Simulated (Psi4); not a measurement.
# C3H2O+ (SMILES O=C1[CH][CH+]1): UM06-L/6-311+G(d,p)

Aim: the energy change on altering one bond length of C3H2O+ at UM06-L/6-311+G**, from 2 runs. 

The results are computed with Psi4 1.11.

1 further run of the same task is left out (set aside as unsound or not needed).

### 1 The molecule

C3H2O+ has 6 atoms, charge +1, and is taken as a doublet. SMILES: `O=C1[CH][CH+]1`. Geometry: relaxed at GFN2-xTB.

Bond lengths: O1–C2 1.155 Å, C2–C3 1.476 Å, C2–C4 1.472 Å, C3–C4 1.313 Å, C3–H5 1.077 Å, C4–H6 1.078 Å. Angles: O1–C2–C3 153.1°, O1–C2–C4 154.0°, C3–C2–C4 52.9°, C2–C3–C4 63.4°, C2–C4–C3 63.7°, C2–C3–H5 139.8°, C4–C3–H5 156.8°, C2–C4–H6 139.7°, C3–C4–H6 156.6°.

### 2 The energy at UM06-L/6-311+G(d,p)

calc.dat

```
memory 1600 mb

molecule molecule1 {
  1 2
  O     -0.338490    -1.415120     1.349700
  C     -0.146290    -0.591130     0.563690
  C      0.723830     0.201520    -0.327270
  C     -0.555130     0.497920    -0.339020
  H      1.761050     0.280900    -0.607330
  H     -1.444970     1.025920    -0.639770
  units angstrom
  symmetry c1
}

set {
  basis                6-311+G**
  reference            uks
  puream               true
  e_convergence        1e-09
  d_convergence        1e-08
  scf_type             pk
  dft_radial_points    99
  dft_spherical_points 590
  maxiter              200
}

energy_value, wavefunction = energy('m06-l', return_wfn=True)
oeprop(wavefunction, 'MAYER_INDICES', 'WIBERG_LOWDIN_INDICES', 'QUADRUPOLE', title='M06-L')
print_variables()
```

Started as:

```bash
$ psi4 -i calc.dat -o calc.out -n 1
```

calc.out:

```text
[...]
  Running in c1 symmetry.
[...]
  Nuclear repulsion =   96.138104527935454
[...]
  Multiplicity = 2
[...]
  Nalpha       = 14
  Nbeta        = 13
[...]
    Number of basis functions: 100
[...]
   @UKS iter   1:  -190.20474992471739    2.56638e-02   5.20665e-03 ADIIS/DIIS
[...]
   @UKS iter  13:  -190.33758950153836   -2.61480e-12   6.58926e-09 DIIS
[...]
   @S^2 Observed:                7.547130119E-01
[...]
    Orbital Energies [Eh]
    ---------------------
    Alpha Occupied:
       1A    -19.322604     2A    -10.456399     3A    -10.408496
       4A    -10.407626     5A     -1.382103     6A     -1.180637
       7A     -0.851463     8A     -0.812236     9A     -0.758440
      10A     -0.711943    11A     -0.709157    12A     -0.676443
      13A     -0.588379    14A     -0.521950
    Alpha Virtual:
      15A     -0.326439    16A     -0.279321    17A     -0.178542
      18A     -0.166702    19A     -0.158267    20A     -0.130477
      21A     -0.118444    22A     -0.109640    23A     -0.098757
      24A     -0.081208    25A     -0.059922    26A     -0.055958
[...]
  @UKS Final Energy:  -190.33758950153836
   => Energetics <=
    Nuclear Repulsion Energy =             96.1381045279354538
    One-Electron Energy =                -439.6504953109980534
    Two-Electron Energy =                 178.4076401161809144
    DFT Exchange-Correlation Energy =     -25.2328388346566896
    Empirical Dispersion Energy =           0.0000000000000000
    VV10 Nonlocal Energy =                  0.0000000000000000
    Total Energy =                       -190.3375895015383605
[...]
 Multipole Moments:
 ------------------------------------------------------------------------------------
     Multipole            Electronic (a.u.)      Nuclear  (a.u.)        Total (a.u.)
 ------------------------------------------------------------------------------------
 L = 1.  Multiply by 2.5417464519 to convert [e a0] to [Debye]
 Dipole X            :         -0.2065043            0.4626719            0.2561676
 Dipole Y            :         -0.8497222            1.9149945            1.0652723
 Dipole Z            :          0.8105284           -1.8273849           -1.0168566
 Magnitude           :                                                    1.4947990
 L = 2.  Multiply by 1.3450342976 to convert [e a0^2] to [Debye ang]
 Quadrupole XX       :        -48.7588025           39.4495111           -9.3092914
 Quadrupole XY       :         -7.2625173            6.5485722           -0.7139452
[...]
```

Run time: 68 s. Hardware: 1 thread of Intel Xeon Platinum 8259CL at 2.50GHz (Skylake/Cascade Lake), shared host; peak memory 0.77 GiB.

### 3 The distorted shape: energy and gradient at UM06-L/6-311+G(d,p)

input.json

```json
{
 "schema_name": "qcschema_input",
 "schema_version": 1,
 "molecule": {
  "schema_name": "qcschema_molecule",
  "schema_version": 2,
  "symbols": ["O", "C", "C", "C", "H", "H"],
  "geometry": [-1.61961245, -2.74918679, 2.8151628, -1.25640709, -1.19207136, 1.32981917, 0.3878814, 0.30582005, -0.35385122, -2.02900272, 0.86593487, -0.3760555, 3.32790219, 0.53082407, -1.14768737, -3.71055661, 1.86371027, -0.94439063],
  "molecular_charge": 1,
  "molecular_multiplicity": 2,
  "fix_symmetry": "c1",
  "fix_com": true,
  "fix_orientation": true
 },
 "driver": "gradient",
 "model": {
  "method": "m06-l",
  "basis": "6-311+G**"
 },
 "keywords": {
  "reference": "uks",
  "puream": true,
  "e_convergence": 1e-09,
  "d_convergence": 1e-08,
  "scf_type": "pk",
  "dft_radial_points": 99,
  "dft_spherical_points": 590,
  "maxiter": 200,
  "scf_properties": ["MAYER_INDICES", "WIBERG_LOWDIN_INDICES", "DIPOLE"]
 }
}
```

Started as:

```bash
$ psi4 --qcschema input.json -n 1 --memory 1600MB
```

stdout, shortened:

```text
[...]
  Running in c1 symmetry.
[...]
  Nuclear repulsion =   94.507574176832676
[...]
  Multiplicity = 2
[...]
  Nalpha       = 14
  Nbeta        = 13
[...]
    Number of basis functions: 100
[...]
   @UKS iter   1:  -190.05258704373907    7.09639e-02   6.09823e-03 ADIIS/DIIS
[...]
   @UKS iter  17:  -190.26594216926824   -1.42109e-12   3.90647e-09 DIIS
[...]
   @S^2 Observed:                7.584378558E-01
[...]
  @UKS Final Energy:  -190.26594216926824
   => Energetics <=
    Nuclear Repulsion Energy =             94.5075741768326765
    One-Electron Energy =                -436.7709428502382707
    Two-Electron Energy =                 177.1044464586648246
    DFT Exchange-Correlation Energy =     -25.1070199545274768
    Empirical Dispersion Energy =           0.0000000000000000
    VV10 Nonlocal Energy =                  0.0000000000000000
    Total Energy =                       -190.2659421692682429
[...]
 Multipole Moments:
 ------------------------------------------------------------------------------------
     Multipole            Electronic (a.u.)      Nuclear  (a.u.)        Total (a.u.)
 ------------------------------------------------------------------------------------
 L = 1.  Multiply by 2.5417464519 to convert [e a0] to [Debye]
 Dipole X            :         30.2154135          -30.7247245           -0.5093110
 Dipole Y            :         20.0989626          -19.7208586            0.3781040
 Dipole Z            :        -24.2695421           24.0286991           -0.2408430
 Magnitude           :                                                    0.6785025
[...]
  -Total Gradient:
     Atom            X                  Y                   Z
    ------   -----------------  -----------------  -----------------
       1        0.009410402587     0.027706978539    -0.026883134651
       2       -0.019538117248    -0.040628185431     0.040448411072
       3       -0.063684360423     0.003920457487     0.009311361508
       4       -0.015190545285     0.006490023146    -0.002674452591
       5        0.082824456064     0.005031298349    -0.021194054581
       6        0.006163233385    -0.002478770973     0.000956353247
[...]
```

The result, in JSON:

```text
{
 "driver": "gradient",
 "model": {
  "method": "m06-l",
  "basis": "6-311+G**"
 },
 "success": true,
 "return_result": [0.00941040258651088, 0.027706978539186022, -0.026883134651292995, -0.019538117247998723, -0.0406281854307565, 0.04044841107221217, -0.06368436042297487, 0.003920457487428378, 0.009311361507647442, -0.015190545284683499, 0.006490023146108359, -0.002674452590818041, 0.08282445606370015, 0.005031298348782465, -0.02119405458133166, 0.006163233384696959, -0.0024787709725026252, 0.0009563532469156338],
 "properties": {
  "calcinfo_nbasis": 100,
  "calcinfo_nmo": 100,
  "calcinfo_nalpha": 14,
  "calcinfo_nbeta": 13,
  "calcinfo_natom": 6,
  "nuclear_repulsion_energy": 94.50757417683268,
  "return_energy": -190.26594216926824,
  "return_gradient": [0.00941040258651088, 0.027706978539186022, -0.026883134651292995, -0.019538117247998723, -0.0406281854307565, 0.04044841107221217, -0.06368436042297487, 0.003920457487428378, 0.009311361507647442, -0.015190545284683499, 0.006490023146108359, -0.002674452590818041, 0.08282445606370015, 0.005031298348782465, -0.02119405458133166, 0.006163233384696959, -0.0024787709725026252, 0.0009563532469156338],
  "scf_one_electron_energy": -436.77094285023827,
  "scf_two_electron_energy": 177.10444645866482,
  "scf_xc_energy": -25.107019954527477,
  "scf_dipole_moment": [-0.5093110026748136, 0.37810400315120773, -0.24084302680649117],
  "scf_total_energy": -190.26594216926824,
  "scf_total_gradient": [0.00941040258651088, 0.027706978539186022, -0.026883134651292995, -0.019538117247998723, -0.0406281854307565, 0.04044841107221217, -0.06368436042297487, 0.003920457487428378, 0.009311361507647442, -0.015190545284683499, 0.006490023146108359, -0.002674452590818041, 0.08282445606370015, 0.005031298348782465, -0.02119405458133166, 0.006163233384696959, -0.0024787709725026252, 0.0009563532469156338],
  "scf_iterations": 17
 }
}
```

Run time: 1.8 min. Hardware: 1 thread of Intel Xeon Platinum 8259CL at 2.50GHz (Skylake/Cascade Lake), shared host; peak memory 0.76 GiB.

### 4 Results

At UM06-L/6-311+G**:

| quantity | value |
| --- | --- |
| first shape: total energy | -190.33759 Eh |
| first shape: HOMO energy (highest over α and β) | -14.20 eV |
| first shape: LUMO energy (lowest over α and β) | -12.62 eV |
| first shape: ⟨S²⟩ | 0.755 |
| distorted shape: total energy | -190.26594 Eh |
| distorted shape: HOMO energy (highest over α and β) | -13.84 eV |
| distorted shape: LUMO energy (lowest over α and β) | -12.43 eV |
| distorted shape: ⟨S²⟩ | 0.758 |
| distorted shape: largest force on an atom | 4.404 eV/Å |
| energy change with the C3–H5 bond stretched from 1.077 to 1.616 Å | 1.950 eV |

What this shows: With the C3–H5 bond stretched from 1.077 to 1.616 Å the energy rises by 1.95 eV (188 kJ/mol). The first shape isn't relaxed at this level, so the change isn't measured from a minimum.
